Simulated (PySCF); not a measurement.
# cyclobutanol (C₄H₈O): NMR shifts, electronic excitations and K edges in gas and solvents, part 2 of 2

PySCF 2.14.0. Atoms count from 0. Earlier steps stand in the parts before.

### 9 TDDFT and polarisability: CAM-B3LYP/def2-SVPD in chloroform

The job: settings as JSON, then the geometry in Å.

```
{"job": {"kind": "uv", "xc": "CAM-B3LYP", "basis": "def2-SVPD", "solvent": "chloroform", "nstates": 6, "ntriplets": 0}, "charge": 0, "multiplicity": 1}
O      1.554352    -1.017510    -0.173163
C      0.476916    -0.431831     0.487223
C      0.157243     1.061507     0.266053
C     -1.332731     0.672118     0.230661
C     -0.898115    -0.770181    -0.091699
H      2.364671    -0.755352     0.275579
H      0.494968    -0.655855     1.573542
H      0.514261     1.360669    -0.732084
H      0.500006     1.797573     1.009941
H     -1.981077     1.186871    -0.492858
H     -1.797990     0.746142     1.225800
H     -1.458676    -1.613078     0.339136
H     -0.796657    -0.923662    -1.177513
```

Method: TDDFT CAM-B3LYP/def2-SVPD, vertical, IEF-PCM chloroform (non-equilibrium linear response), core orbitals frozen in the response.

Output:

```text
coarse grid: 10392 points
cycle   1  E = -232.0466215623  dE =  6.851e-01  |g| = 5.729e-01  |ddm| = 4.985e+00
cycle   2  E = -232.0280915678  dE =  1.853e-02  |g| = 6.881e-01  |ddm| = 1.310e+00
cycle   3  E = -232.1121241580  dE = -8.403e-02  |g| = 5.168e-02  |ddm| = 6.718e-01
cycle   4  E = -232.1125667334  dE = -4.426e-04  |g| = 2.554e-02  |ddm| = 1.012e-01
cycle   5  E = -232.1127229014  dE = -1.562e-04  |g| = 3.792e-03  |ddm| = 5.485e-02
cycle   6  E = -232.1127265776  dE = -3.676e-06  |g| = 4.035e-04  |ddm| = 9.084e-03
final grid: 99016 points
cycle   7  E = -232.1644331502  dE = -3.245e-05  |g| = 3.190e-03  |ddm| = 8.542e-02
cycle   8  E = -232.1644334848  dE = -3.346e-07  |g| = 3.121e-03  |ddm| = 1.420e-02
cycle   9  E = -232.1644358504  dE = -2.366e-06  |g| = 2.560e-04  |ddm| = 6.242e-03
cycle  10  E = -232.1644358570  dE = -6.635e-09  |g| = 2.174e-04  |ddm| = 6.822e-04
cycle  11  E = -232.1644358657  dE = -8.664e-09  |g| = 1.248e-05  |ddm| = 2.508e-04
cycle  12  E = -232.1644358657  dE = -7.452e-11  |g| = 3.242e-06  |ddm| = 5.302e-05
converged SCF energy = -232.1644358657

Static polarisability (au): isotropic 63.230, principal 58.851 64.020 66.821

Singlet excitations
state   eV       nm        f      main configurations
  1   7.0595    175.6   0.01191   H->L 0.90
  2   8.0419    154.2   0.02025   H->L+1 0.77
  3   8.2534    150.2   0.05362   H->L+2 0.47, H->L+3 0.38
  4   8.3243    148.9   0.02474   H-1->L 0.87
  5   8.5355    145.3   0.00340   H->L+3 0.52, H->L+2 0.40
  6   8.7239    142.1   0.02812   H-1->L+1 0.89
```

It took 45 s on 1 thread, shared host.

Key values: HOMO -9.09 eV, LUMO 1.45 eV; lowest singlet 7.06 eV.

### 10 Core excitations: BHandHLYP/aug-pcX-1+pcseg-1

Settings changed since step 9:

```diff
@@ -1,2 +1,2 @@
-{"job": {"kind": "uv", "xc": "CAM-B3LYP", "basis": "def2-SVPD", "solvent": "chloroform", "nstates": 6, "ntriplets": 0}, "charge": 0, "multiplicity": 1}
+{"job": {"kind": "xas", "xc": "BHandHLYP", "basis": {"default": "aug-pcX-1", "H": "pcseg-1"}}, "charge": 0, "multiplicity": 1}
 O      1.554352    -1.017510    -0.173163
```

Level: core-valence-separated TDA BHandHLYP/aug-pcX-1 H:pcseg-1, K edges, non-relativistic, gas phase.

Output:

```text
coarse grid: 10392 points
cycle   1  E = -232.1572524670  dE =  7.177e-01  |g| = 5.692e-01  |ddm| = 4.030e+00
cycle   2  E = -232.1567291932  dE =  5.233e-04  |g| = 6.178e-01  |ddm| = 9.919e-01
cycle   3  E = -232.2205170183  dE = -6.379e-02  |g| = 5.364e-02  |ddm| = 5.308e-01
cycle   4  E = -232.2209497049  dE = -4.327e-04  |g| = 2.663e-02  |ddm| = 7.416e-02
cycle   5  E = -232.2211093696  dE = -1.597e-04  |g| = 4.358e-03  |ddm| = 3.174e-02
cycle   6  E = -232.2211137208  dE = -4.351e-06  |g| = 5.833e-04  |ddm| = 5.568e-03
final grid: 99016 points
cycle   7  E = -232.2594275697  dE = -6.936e-05  |g| = 3.329e-03  |ddm| = 5.355e-02
cycle   8  E = -232.2594279174  dE = -3.476e-07  |g| = 2.832e-03  |ddm| = 8.500e-03
cycle   9  E = -232.2594298305  dE = -1.913e-06  |g| = 2.744e-04  |ddm| = 3.485e-03
cycle  10  E = -232.2594298456  dE = -1.516e-08  |g| = 1.300e-04  |ddm| = 4.972e-04
cycle  11  E = -232.2594298484  dE = -2.759e-09  |g| = 1.860e-05  |ddm| = 1.135e-04
cycle  12  E = -232.2594298485  dE = -9.794e-11  |g| = 4.233e-06  |ddm| = 3.607e-05
converged SCF energy = -232.2594298485

C K edge
   eV          f      from atoms
  285.468   0.01317   C2
  285.625   0.01001   C3
  285.641   0.01374   C4
  285.843   0.01129   C2
  285.866   0.01407   C3 C4
  285.879   0.02672   C4 C3
  286.080   0.01021   C2
  286.220   0.01292   C4
  286.450   0.00946   C3
  286.574   0.02285   C1
  286.607   0.00495   C4
  286.695   0.00624   C3
  286.708   0.00448   C2
  287.096   0.01801   C2
  287.100   0.00617   C4
  287.355   0.00218   C3
  287.414   0.00556   C4
  287.455   0.00467   C2
  287.496   0.01853   C1
  287.583   0.00312   C3

O K edge
   eV          f      from atoms
  532.016   0.02171   O0
  534.357   0.00950   O0
  534.409   0.01187   O0
  534.538   0.00206   O0
  535.161   0.00819   O0
  535.281   0.01091   O0
  535.597   0.00288   O0
  535.797   0.00361   O0
```

It took 37 s on 1 thread, shared host.

### 11 Comparing the runs: NMR shifts

Shifts (ppm) of some atoms, chosen among heavy atoms and hydrogens apart, means over like atoms, with basis size and wall time:

```csv
run,C1,C2,C3,H6,H8,H5,O0,functions,time
PBE0/pcSseg-1 in benzene,68.7,34.4,13.1,4.07,2.07,0.90,68.5,125,32 s
PBE0/pcSseg-1 in chloroform,68.8,34.6,13.2,4.12,2.09,1.16,68.6,125,27 s
WP04/pcSseg-1 in chloroform,71.7,36.3,17.3,3.94,2.00,1.33,61.4,125,25 s
wB97X-D/pcSseg-1 in chloroform,67.9,34.2,13.0,4.03,2.05,1.16,63.1,125,32 s
```

### 12 Side by side: electronic excitations

Excitations and ground-state properties, with basis size and wall time:

```csv
run,lowest singlet (eV),brightest (eV),f,gap (eV),α (Å³),μ (D),functions,time
CAM-B3LYP/def2-SVPD,6.82,8.23,0.039,10.34,7.68,1.57,167,50 s
CAM-B3LYP/def2-SVPD in benzene,6.96,8.24,0.056,10.46,8.68,1.78,167,45 s
CAM-B3LYP/def2-SVPD in chloroform,7.06,8.25,0.054,10.53,9.37,1.93,167,45 s
```

The continuum's effect on the ground state:

```csv
solvent,ε,polarisation energy (Eh),μ (D)
benzene,2.27,-0.0034,1.78
chloroform,4.71,-0.0057,1.93
```

### 13 Results

This closing draws on all 2 parts.

```
                                                                        quantity                                                  value
                                                                     point group                                                     C1
                                            rotational constants (main isotopes)                                  10.28, 4.37, 3.47 GHz
13C shifts against TMS (PBE0/pcSseg-1, benzene, means over atoms taken as alike)                                   68.7, 34.4, 13.1 ppm
 1H shifts against TMS (PBE0/pcSseg-1, benzene, means over atoms taken as alike)                 4.07, 2.07, 1.78, 1.54, 1.30, 0.90 ppm
                                 17O shifts against H2O (PBE0/pcSseg-1, benzene)                                               68.5 ppm
                                            lowest singlet (CAM-B3LYP/def2-SVPD)                            6.82 eV (182 nm), f = 0.008
                                        brightest single state of those computed                            state 4, 8.23 eV, f = 0.039
                                                                        C K edge  first line 285.47 eV, strongest 285.88 eV (f = 0.027)
                                                                        O K edge  first line 532.02 eV, strongest 532.02 eV (f = 0.022)
                                   range of the shift of H5 (PBE0/pcSseg-1 runs)                                       0.90 to 1.16 ppm
                                                     range of the lowest singlet                                        6.82 to 7.06 eV
```

H6 (hydrogen on an sp3 CH bonded to O) lies farthest downfield among hydrogen, at 4.07 ppm; its carbon carries O, hence the downfield position. At PBE0/pcSseg-1: The widest tensor belongs to O0: span 81 ppm, with a paramagnetic part of -117 ppm. The first singlet state (HOMO→LUMO 0.91) lies at 6.82 eV and is weak; of the 6 states computed, the strongest absorption comes from state 4 at 8.23 eV. At the C edge the strongest single line lifts a 1s electron of C4 into several orbitals, led by LUMO (weight 0.27), 0.4 eV above the first line. At the O edge the strongest single line lifts a 1s electron of O0 into several orbitals, led by LUMO (weight 0.63), and it is the first line. Absolute edge energies from this method are off by several eV; spacings are better. At one level, PBE0/pcSseg-1: Across the 2 runs the shift of H5 moves most, between 0.90 (PBE0/pcSseg-1 in benzene) and 1.16 ppm (PBE0/pcSseg-1 in chloroform). The continuum holds electrostatics alone: no hydrogen bonds to the solvent, and the gas-phase geometry is kept.
